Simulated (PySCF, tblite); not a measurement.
# C2H4OS: changes of charge

What do calculations give for the changes of charge of C2H4OS (`CC(=O)S`)?

Computed with tblite 0.8.0 and PySCF 2.14.0 and routines of our own; the level stands in each step. Atoms count from 0.

## (1) The starting structure

8 atoms, charge 0, multiplicity 1; geometry from: start built from the parent or by distance geometry.

## (2) Relaxing the molecule with GFN2-xTB

The job: settings as JSON, then the geometry in Å.

```
{"job": {"kind": "relax", "xc": "GFN2-xTB", "basis": "xTB"}, "charge": 0, "multiplicity": 1}
C     -0.773100    -0.412000     0.049000
C      0.098500     0.796000    -0.068300
O     -0.298600     1.921100     0.184200
S      1.837600     0.543400    -0.526200
H     -1.690000    -0.262400    -0.577400
H     -1.097200    -0.577800     1.079100
H     -0.279600    -1.313300    -0.338100
H      2.220500    -0.676100     0.148600
```

Launch:

```console
OMP_NUM_THREADS=1 python redox_run.py task.json out
```

This one command runs all jobs of the session in turn.

Standard output:

```text
step      E/eV     max force
  0    -370.28622    2.127
  1    -370.36772    2.766
  2    -370.44823    0.746
  3    -370.47065    0.464
  4    -370.48297    0.482
  5    -370.50540    0.429
  6    -370.51466    0.374
  7    -370.52565    0.384
  8    -370.53814    0.470
  9    -370.54992    0.403
 10    -370.55875    0.271
 11    -370.56590    0.250
 12    -370.57394    0.300
 13    -370.58377    0.336
 14    -370.59186    0.252
 15    -370.59824    0.291
 16    -370.60357    0.330
 17    -370.60774    0.237
 18    -370.61118    0.169
 19    -370.61368    0.170
 20    -370.61593    0.226
 21    -370.61777    0.175
 22    -370.61909    0.096
 23    -370.61989    0.082
 24    -370.62089    0.127
 25    -370.62183    0.141
 26    -370.62274    0.097
 27    -370.62356    0.085
 28    -370.62447    0.111
 29    -370.62536    0.110
 30    -370.62600    0.076
 31    -370.62626    0.035
 32    -370.62634    0.041
 33    -370.62643    0.032
 34    -370.62662    0.042
 35    -370.62687    0.047
 36    -370.62713    0.052
 37    -370.62753    0.069
 38    -370.62824    0.094
 39    -370.62955    0.125
 40    -370.63155    0.222
 41    -370.63471    0.308
 42    -370.63969    0.278
 43    -370.64342    0.268
 44    -370.64624    0.221
 45    -370.64958    0.316
 46    -370.65228    0.132
 47    -370.65422    0.094
 48    -370.65661    0.138
 49    -370.65801    0.081
 50    -370.65884    0.062
 51    -370.65881    0.123
 52    -370.65937    0.055
 53    -370.65952    0.038
 54    -370.65969    0.021
 55    -370.65972    0.017
 56    -370.65976    0.013
 57    -370.65977    0.011
 58    -370.65979    0.009
```

The steps of the relaxation: (not every step is listed)

```csv
step,energy from step 0 (eV),largest force (eV/Å)
0,0.0000,2.1265
1,-0.0815,2.7660
2,-0.1620,0.7459
3,-0.1844,0.4637
4,-0.1968,0.4817
5,-0.2192,0.4292
6,-0.2284,0.3745
7,-0.2394,0.3843
8,-0.2519,0.4702
12,-0.2877,0.3003
16,-0.3173,0.3300
20,-0.3297,0.2260
24,-0.3347,0.1268
28,-0.3382,0.1107
32,-0.3401,0.0409
36,-0.3409,0.0519
40,-0.3453,0.2224
44,-0.3600,0.2210
48,-0.3704,0.1383
52,-0.3732,0.0555
53,-0.3733,0.0383
54,-0.3735,0.0208
55,-0.3735,0.0170
56,-0.3735,0.0127
57,-0.3735,0.0108
58,-0.3736,0.0091
```

Distances of close pairs at the start and the end, largest changes first:

```csv
bond,before (Å),after (Å),change (Å)
S3–H7,1.445,1.334,-0.112
C0–H4,1.120,1.088,-0.033
C1–O2,1.220,1.192,-0.027
C1–S3,1.816,1.793,-0.023
C0–H6,1.098,1.089,-0.009
C0–C1,1.494,1.499,+0.005
C0–H5,1.093,1.088,-0.004
```

The final coordinates are the input of the step that follows.

## (3) Infrared spectrum with GFN2-xTB

The job: settings as JSON, then the geometry in Å.

```
{"job": {"kind": "ir", "xc": "GFN2-xTB", "basis": "xTB"}, "charge": 0, "multiplicity": 1}
C     -0.712350    -0.418511     0.018107
C      0.099175     0.832276    -0.140745
O     -0.325076     1.926122    -0.353216
S      1.867785     0.584587     0.019151
H     -1.767157    -0.175141    -0.090052
H     -0.540409    -0.850906     1.001933
H     -0.429552    -1.148442    -0.738353
H      1.825699    -0.731161     0.234045
```

Standard output:

```text
mode    cm-1     km/mol
  1     139.5      0.71
  2     302.9     31.06
  3     341.1      0.13
  4     434.9      3.08
  5     501.8      3.06
  6     630.7     64.27
  7     825.6     15.89
  8     988.2     46.71
  9     990.5     17.93
 10    1087.6    185.97
 11    1366.9     30.88
 12    1443.7      5.02
 13    1451.9     16.91
 14    1792.1    463.52
 15    2422.2    106.45
 16    3022.8      4.14
 17    3027.2      5.84
 18    3045.0      4.96
ZPE 142.444  H(298)-E 158.371  G(298)-E 68.868 kJ/mol  S 300.19 J/(mol K)
```

Which atoms move in the most intense modes:

```csv
cm⁻¹,km/mol,atoms
303,31.1,H7 89 %
631,64.3,"C1 35 %, S3 18 %, C0 15 %, O2 14 %"
988,46.7,"C0 25 %, C1 18 %, H6 17 %, O2 13 %"
990,17.9,"H5 32 %, H6 26 %, C0 18 %, C1 18 %"
1088,186.0,"C1 38 %, H4 31 %, C0 20 %"
1367,30.9,"H5 30 %, H6 30 %, H4 20 %, C0 19 %"
1792,463.5,"C1 60 %, O2 39 %"
2422,106.5,H7 97 %
```

## (4) Geometry optimisation at PBE0-D3(BJ)/def2-SVP

Settings changed since step 3:

```diff
@@ -1,2 +1,2 @@
-{"job": {"kind": "ir", "xc": "GFN2-xTB", "basis": "xTB"}, "charge": 0, "multiplicity": 1}
+{"job": {"xc": "PBE0", "basis": "def2-SVP", "d3": "d3bj", "grid": 1, "kind": "geom"}, "charge": 0, "multiplicity": 1}
 C     -0.712350    -0.418511     0.018107
```

Standard output:

```text
step   0  E = -551.48750912  max force = 0.009726
step   1  E = -551.48830860  max force = 0.002674
step   2  E = -551.48832958  max force = 0.000194
step   3  E = -551.48832884  max force = 0.000236
optimisation converged
```

It took 6 s on 1 thread of Arm Neoverse V2, shared host.

Step by step:

```csv
step,energy from step 0 (eV),largest force component (eV/Å)
0,0.0000,0.5001
1,-0.0218,0.1375
2,-0.0223,0.0100
3,-0.0223,0.0121
```

Close pairs (by a distance rule), those that changed most:

```csv
bond,before (Å),after (Å),change (Å)
S3–H7,1.334,1.350,+0.016
C0–H5,1.088,1.100,+0.012
C0–H6,1.089,1.100,+0.012
C0–H4,1.088,1.097,+0.010
C1–S3,1.793,1.802,+0.009
C0–C1,1.499,1.507,+0.007
C1–O2,1.192,1.197,+0.005
```

The final coordinates are the input of the step that follows.

```csv
at the end point,value
point group (found at 0.08 Å tolerance),Cs
"rotational constants (GHz, main isotopes)","9.976, 4.890, 3.351"
dipole moment (D),3.48
```

## (5) Harmonic vibrations (C2H4OS): PBE0-D3(BJ)/def2-SVP

The job: settings as JSON, then the geometry in Å.

```
{"job": {"xc": "PBE0", "basis": "def2-SVP", "d3": "d3bj", "grid": 2, "kind": "hessian"}, "charge": 0, "multiplicity": 1}
C     -0.735089    -0.413809     0.014058
C      0.118171     0.817481    -0.147644
O     -0.309092     1.909865    -0.386047
S      1.896530     0.593507     0.036051
H     -1.787375    -0.127479    -0.109140
H     -0.583589    -0.859504     1.008434
H     -0.464079    -1.168019    -0.739883
H      1.881180    -0.734602     0.277398
```

Standard output:

```text
coarse grid: 7368 points
cycle   1  E = -551.2939375159  dE =  4.589e-01  |g| = 7.847e-01  |ddm| = 2.897e+00
cycle   2  E = -550.7465640395  dE =  5.474e-01  |g| = 1.818e+00  |ddm| = 3.006e+00
cycle   3  E = -551.4209468111  dE = -6.744e-01  |g| = 1.179e-01  |ddm| = 2.385e+00
cycle   4  E = -551.4240047961  dE = -3.058e-03  |g| = 6.036e-02  |ddm| = 2.150e-01
cycle   5  E = -551.4248850725  dE = -8.803e-04  |g| = 1.360e-02  |ddm| = 7.612e-02
cycle   6  E = -551.4249287931  dE = -4.372e-05  |g| = 4.367e-03  |ddm| = 1.706e-02
cycle   7  E = -551.4249338397  dE = -5.047e-06  |g| = 1.204e-03  |ddm| = 7.833e-03
final grid: 66864 points
cycle   8  E = -551.4883222902  dE = -2.179e-07  |g| = 1.104e-02  |ddm| = 2.213e-02
cycle   9  E = -551.4882656157  dE =  5.667e-05  |g| = 2.020e-02  |ddm| = 2.683e-02
cycle  10  E = -551.4883470159  dE = -8.140e-05  |g| = 2.283e-03  |ddm| = 1.798e-02
cycle  11  E = -551.4883482822  dE = -1.266e-06  |g| = 2.532e-04  |ddm| = 2.915e-03
cycle  12  E = -551.4883482991  dE = -1.696e-08  |g| = 6.578e-05  |ddm| = 3.828e-04
cycle  13  E = -551.4883483003  dE = -1.130e-09  |g| = 1.977e-05  |ddm| = 1.084e-04
cycle  14  E = -551.4883483004  dE = -1.064e-10  |g| = 2.496e-06  |ddm| = 2.442e-05
cycle  15  E = -551.4883483004  dE = -2.046e-12  |g| = 5.754e-07  |ddm| = 4.879e-06
converged SCF energy = -551.4883483004

mode    cm-1
  1     130.0
  2     308.1
  3     343.2
  4     439.8
  5     535.6
  6     644.5
  7     852.8
  8    1000.8
  9    1013.5
 10    1157.0
 11    1358.4
 12    1433.5
 13    1445.0
 14    1878.4
 15    2719.9
 16    3068.4
 17    3167.9
 18    3200.1
ZPE 147.719  H(298)-E 163.530  G(298)-E 74.105 kJ/mol  S 299.93 J/(mol K)
```

It took 42 s on 1 thread of Arm Neoverse V2, shared host; peak memory 1.2 GiB.

Zero-point energy 147.72 kJ/mol (xTB gave 142.44).

## (6) Single point (C₂H₄OS): wB97X-D3(BJ)/ma-def2-TZVP

Geometry: PBE0-D3(BJ)/def2-SVP.

Settings changed since step 5:

```diff
@@ -1,2 +1,2 @@
-{"job": {"xc": "PBE0", "basis": "def2-SVP", "d3": "d3bj", "grid": 2, "kind": "hessian"}, "charge": 0, "multiplicity": 1}
+{"job": {"kind": "sp", "xc": "wB97X", "basis": "ma-def2-TZVP", "d3": "d3bj", "grid": 2}, "charge": 0, "multiplicity": 1}
 C     -0.735089    -0.413809     0.014058
```

Standard output:

```text
coarse grid: 7368 points
cycle   1  E = -552.0191345971  dE =  5.517e-01  |g| = 8.536e-01  |ddm| = 2.004e+00
cycle   2  E = -551.8638940103  dE =  1.552e-01  |g| = 1.333e+00  |ddm| = 1.260e+00
cycle   3  E = -552.1742727252  dE = -3.104e-01  |g| = 6.162e-02  |ddm| = 7.425e-01
cycle   4  E = -552.1752686477  dE = -9.959e-04  |g| = 3.566e-02  |ddm| = 8.339e-02
cycle   5  E = -552.1755844088  dE = -3.158e-04  |g| = 9.352e-03  |ddm| = 3.714e-02
cycle   6  E = -552.1756288913  dE = -4.448e-05  |g| = 3.121e-03  |ddm| = 1.737e-02
cycle   7  E = -552.1756363382  dE = -7.447e-06  |g| = 1.191e-03  |ddm| = 8.209e-03
final grid: 66864 points
cycle   8  E = -552.1761894257  dE = -2.576e-05  |g| = 4.747e-03  |ddm| = 2.768e-02
cycle   9  E = -552.1761878055  dE =  1.620e-06  |g| = 5.880e-03  |ddm| = 5.320e-03
cycle  10  E = -552.1761935533  dE = -5.748e-06  |g| = 5.668e-04  |ddm| = 2.926e-03
cycle  11  E = -552.1761936319  dE = -7.868e-08  |g| = 2.050e-04  |ddm| = 5.936e-04
cycle  12  E = -552.1761936515  dE = -1.959e-08  |g| = 5.845e-05  |ddm| = 3.437e-04
cycle  13  E = -552.1761936549  dE = -3.391e-09  |g| = 2.571e-05  |ddm| = 1.618e-04
converged SCF energy = -552.1761936549
```

It took 4.5 s on 1 thread of Arm Neoverse V2, shared host; peak memory 0.6 GiB.

## (7) Single point (C2H4OS+ (doublet)): wB97X-D3(BJ)/ma-def2-TZVP

Geometry: PBE0-D3(BJ)/def2-SVP, that of another charge or spin state.

Settings changed since step 6:

```diff
@@ -1,2 +1,2 @@
-{"job": {"kind": "sp", "xc": "wB97X", "basis": "ma-def2-TZVP", "d3": "d3bj", "grid": 2}, "charge": 0, "multiplicity": 1}
+{"job": {"kind": "sp", "xc": "wB97X", "basis": "ma-def2-TZVP", "d3": "d3bj", "grid": 2}, "charge": 1, "multiplicity": 2}
 C     -0.735089    -0.413809     0.014058
```

Standard output:

```text
final grid: 66864 points
cycle   1  E = -551.8021182401  dE = -3.216e-10  |g| = 1.524e-05  |ddm| = 2.225e-05
converged SCF energy = -551.8021182401
```

It took 26 s on 1 thread of Arm Neoverse V2, shared host; peak memory 0.64 GiB.

## (8) Geometry optimisation with GFN2-xTB

This step treats C₂H₄OS+ (doublet), labelled `CC(=O)[SH+]` (the label fixes atoms and charge, not where charge and spin sit).

The job: settings as JSON, then the geometry in Å.

```
{"job": {"kind": "relax", "xc": "GFN2-xTB", "basis": "xTB"}, "charge": 1, "multiplicity": 2}
C     -0.718800    -0.419900     0.008800
C      0.107400     0.826100    -0.170700
O     -0.291600     1.902300    -0.382900
S      1.894000     0.608100     0.015400
H     -1.790600    -0.131300    -0.097800
H     -0.594600    -0.861200     0.999700
H     -0.463700    -1.162200    -0.750900
H      1.892600    -0.725600     0.282400
```

Standard output:

```text
step      E/eV     max force
  0    -356.02316    1.512
  1    -356.05634    1.671
  2    -356.09439    0.806
  3    -356.11475    0.312
  4    -356.12273    0.269
  5    -356.13011    0.237
  6    -356.13512    0.207
  7    -356.13929    0.172
  8    -356.14345    0.193
  9    -356.14688    0.171
 10    -356.14901    0.119
 11    -356.15019    0.105
 12    -356.15100    0.095
 13    -356.15147    0.053
 14    -356.15161    0.024
 15    -356.15164    0.012
 16    -356.15164    0.009
```

Step by step:

```csv
step,energy from step 0 (eV),largest force (eV/Å)
0,0.0000,1.5121
1,-0.0332,1.6713
2,-0.0712,0.8057
3,-0.0916,0.3122
4,-0.0996,0.2695
5,-0.1069,0.2367
6,-0.1120,0.2074
7,-0.1161,0.1720
8,-0.1203,0.1929
9,-0.1237,0.1711
10,-0.1258,0.1187
11,-0.1270,0.1047
12,-0.1278,0.0946
13,-0.1283,0.0528
14,-0.1284,0.0243
15,-0.1285,0.0120
16,-0.1285,0.0093
```

Close pairs (by a distance rule), those that changed most:

```csv
bond,before (Å),after (Å),change (Å)
C1–S3,1.809,2.056,+0.246
C0–C1,1.506,1.450,-0.056
C0–H4,1.115,1.095,-0.020
C1–O2,1.167,1.154,-0.014
S3–H7,1.360,1.352,-0.008
C0–H6,1.092,1.092,-0.000
C0–H5,1.092,1.092,-0.000
```

The next job starts from the end point, and lists it.

## (9) Vibrational analysis with GFN2-xTB

The job: settings as JSON, then the geometry in Å.

```
{"job": {"kind": "ir", "xc": "GFN2-xTB", "basis": "xTB"}, "charge": 1, "multiplicity": 2}
C     -0.746635    -0.396201     0.003845
C     -0.052098     0.863942    -0.176095
O     -0.282152     1.972260    -0.398526
S      1.967741     0.543160     0.032812
H     -1.821207    -0.212021    -0.097587
H     -0.553133    -0.823503     0.989543
H     -0.442254    -1.128691    -0.746657
H      1.964509    -0.782680     0.296762
```

Standard output:

```text
mode    cm-1     km/mol
  1      61.9     39.19
  2     163.0      5.03
  3     220.1     41.69
  4     282.3      1.15
  5     427.1     53.41
  6     461.6      0.04
  7     641.4     54.37
  8     965.1     20.72
  9     973.0     11.29
 10    1005.3    221.00
 11    1329.5    109.72
 12    1350.6     61.64
 13    1374.4     20.38
 14    1993.7    426.70
 15    2318.3     69.21
 16    2976.2     74.83
 17    2991.6     24.47
 18    3004.6     47.85
ZPE 134.818  H(298)-E 153.208  G(298)-E 56.622 kJ/mol  S 323.95 J/(mol K)
```

The strongest bands and the atoms that carry them (share of the mass-weighted mode):

```csv
cm⁻¹,km/mol,atoms
427,53.4,"O2 40 %, C1 23 %"
641,54.4,H7 79 %
1005,221.0,"H4 42 %, C0 24 %, C1 16 %"
1330,109.7,"H5 40 %, H6 40 %, C0 15 %"
1351,61.6,"H4 54 %, H6 22 %, H5 19 %"
1994,426.7,"C1 61 %, O2 38 %"
2318,69.2,H7 97 %
2976,74.8,H4 93 %
```

## (10) Geometry optimisation at PBE0-D3(BJ)/def2-SVP

This step treats C₂H₄OS+ (doublet), labelled `CC(=O)[SH+]` (the label fixes atoms and charge, not where charge and spin sit).

Settings changed since step 9:

```diff
@@ -1,2 +1,2 @@
-{"job": {"kind": "ir", "xc": "GFN2-xTB", "basis": "xTB"}, "charge": 1, "multiplicity": 2}
+{"job": {"xc": "PBE0", "basis": "def2-SVP", "d3": "d3bj", "grid": 1, "kind": "geom"}, "charge": 1, "multiplicity": 2}
 C     -0.746635    -0.396201     0.003845
```

Standard output:

```text
step   0  E = -551.12542505  max force = 0.016081
step   1  E = -551.12968378  max force = 0.009324
step   2  E = -551.13050295  max force = 0.006087
step   3  E = -551.13071340  max force = 0.001176
step   4  E = -551.13072731  max force = 0.000177
optimisation converged
```

Run time: 13 s. Hardware: 1 thread of Arm Neoverse V2, shared host.

Relaxation path:

```csv
step,energy from step 0 (eV),largest force component (eV/Å)
0,0.0000,0.8269
1,-0.1159,0.4795
2,-0.1382,0.3130
3,-0.1439,0.0605
4,-0.1443,0.0091
```

Close pairs (by a distance rule), those that changed most:

```csv
bond,before (Å),after (Å),change (Å)
C1–S3,2.056,2.484,+0.428
C1–O2,1.154,1.134,-0.019
C0–H5,1.092,1.101,+0.009
C0–H6,1.092,1.101,+0.009
S3–H7,1.352,1.361,+0.009
C0–H4,1.095,1.104,+0.009
C0–C1,1.450,1.451,+0.001
```

The next job starts from the end point, and lists it.

```csv
at the end point,value
"rotational constants (GHz, main isotopes)","9.238, 3.484, 2.572"
⟨S²⟩,0.756
```

## (11) Harmonic vibrations (C₂H₄OS+ (doublet), CC#[O+].[SH]): PBE0-D3(BJ)/def2-SVP

The job: settings as JSON, then the geometry in Å.

```
{"job": {"xc": "PBE0", "basis": "def2-SVP", "d3": "d3bj", "grid": 2, "kind": "hessian"}, "charge": 1, "multiplicity": 2}
C     -0.861182    -0.395016    -0.021814
C     -0.234883     0.905031    -0.178165
O     -0.321173     2.021789    -0.357171
S      2.201342     0.484533     0.060719
H     -1.948506    -0.243060    -0.134800
H     -0.627331    -0.797519     0.976012
H     -0.482393    -1.082787    -0.793590
H      2.297703    -0.841191     0.351311
```

Standard output:

```text
coarse grid: 7368 points
cycle   1  E = -550.9463682917  dE =  6.483e-01  |g| = 5.162e-01  |ddm| = 2.044e+00
cycle   2  E = -550.3618121210  dE =  5.846e-01  |g| = 1.337e+00  |ddm| = 1.206e+00
cycle   3  E = -551.0629468732  dE = -7.011e-01  |g| = 8.743e-02  |ddm| = 8.551e-01
cycle   4  E = -551.0662953931  dE = -3.349e-03  |g| = 4.134e-02  |ddm| = 1.389e-01
cycle   5  E = -551.0672300078  dE = -9.346e-04  |g| = 5.543e-03  |ddm| = 5.311e-02
cycle   6  E = -551.0672498841  dE = -1.988e-05  |g| = 2.388e-03  |ddm| = 1.087e-02
cycle   7  E = -551.0672548742  dE = -4.990e-06  |g| = 8.632e-04  |ddm| = 4.777e-03
final grid: 66864 points
cycle   8  E = -551.1306926121  dE =  1.045e-06  |g| = 8.329e-03  |ddm| = 1.575e-02
cycle   9  E = -551.1306026232  dE =  8.999e-05  |g| = 1.744e-02  |ddm| = 1.808e-02
cycle  10  E = -551.1307209772  dE = -1.184e-04  |g| = 1.832e-03  |ddm| = 1.181e-02
cycle  11  E = -551.1307227376  dE = -1.760e-06  |g| = 1.637e-04  |ddm| = 2.086e-03
cycle  12  E = -551.1307227940  dE = -5.636e-08  |g| = 1.114e-04  |ddm| = 5.951e-04
cycle  13  E = -551.1307228214  dE = -2.739e-08  |g| = 4.915e-05  |ddm| = 4.982e-04
cycle  14  E = -551.1307228265  dE = -5.100e-09  |g| = 1.657e-05  |ddm| = 2.240e-04
cycle  15  E = -551.1307228273  dE = -8.499e-10  |g| = 7.694e-06  |ddm| = 8.451e-05
cycle  16  E = -551.1307228277  dE = -3.473e-10  |g| = 5.006e-06  |ddm| = 4.540e-05
cycle  17  E = -551.1307228280  dE = -2.775e-10  |g| = 3.328e-06  |ddm| = 4.942e-05
cycle  18  E = -551.1307228281  dE = -1.548e-10  |g| = 2.781e-06  |ddm| = 4.194e-05
cycle  19  E = -551.1307228282  dE = -8.424e-11  |g| = 1.607e-06  |ddm| = 3.419e-05
converged SCF energy = -551.1307228282

mode    cm-1
  1     -81.1
  2     138.7
  3     166.9
  4     211.6
  5     374.3
  6     431.1
  7     529.6
  8     948.0
  9    1001.9
 10    1020.9
 11    1347.5
 12    1391.8
 13    1397.9
 14    2270.2
 15    2672.3
 16    3052.2
 17    3173.7
 18    3182.1
ZPE 139.915  H(298)-E 159.153  G(298)-E 59.996 kJ/mol  S 332.57 J/(mol K)
```

Run time: 86 s. Hardware: 1 thread of Arm Neoverse V2, shared host; peak memory 1.4 GiB.

Zero-point energy 139.91 kJ/mol (xTB gave 134.82). The log holds an imaginary mode, so this geometry is no minimum and the value is not that of one.

## (12) Geometry optimisation at PBE0-D3(BJ)/def2-SVP

This step treats C₂H₄OS+ (doublet), labelled `CC#[O+].[SH]` (the label fixes atoms and charge, not where charge and spin sit).

The job: settings as JSON, then the geometry in Å.

```
{"job": {"xc": "PBE0", "basis": "def2-SVP", "d3": "d3bj", "grid": 1, "kind": "geom"}, "charge": 1, "multiplicity": 2}
C     -0.861785    -0.394346    -0.017353
C     -0.235178     0.904752    -0.180025
O     -0.320854     2.020997    -0.362322
S      2.201235     0.485686     0.066380
H     -1.949851    -0.241085    -0.121483
H     -0.619830    -0.796688     0.978661
H     -0.490566    -1.082921    -0.792090
H      2.308747    -0.872531     0.205038
```

Standard output:

```text
step   0  E = -551.13069160  max force = 0.004270
step   1  E = -551.12983243  max force = 0.022054
step   2  E = -551.13052378  max force = 0.010430
step   3  E = -551.13056894  max force = 0.019418
step   4  E = -551.13066022  max force = 0.005174
step   5  E = -551.13071616  max force = 0.000596
step   6  E = -551.13071557  max force = 0.001651
step   7  E = -551.13071964  max force = 0.000336
optimisation converged
```

Run time: 21 s. Hardware: 1 thread of Arm Neoverse V2, shared host.

Along the way: (the energy doesn't fall at every step)

```csv
step,energy from step 0 (eV),largest force component (eV/Å)
0,0.0000,0.2196
1,0.0234,1.1341
2,0.0046,0.5363
3,0.0033,0.9985
4,0.0009,0.2661
5,-0.0007,0.0306
6,-0.0007,0.0849
7,-0.0008,0.0173
```

Close pairs (by a distance rule), those that changed most:

```csv
bond,before (Å),after (Å),change (Å)
S3–H7,1.370,1.360,-0.009
C0–H6,1.101,1.102,+0.001
C0–C1,1.451,1.452,+0.000
C0–H5,1.101,1.101,-0.000
C1–O2,1.134,1.134,-0.000
C0–H4,1.104,1.104,+0.000
```

The end geometry stands in the next job.

```csv
at the end point,value
"rotational constants (GHz, main isotopes)","9.234, 3.478, 2.568"
⟨S²⟩,0.756
```

(Part 1 of 3 ends here.)
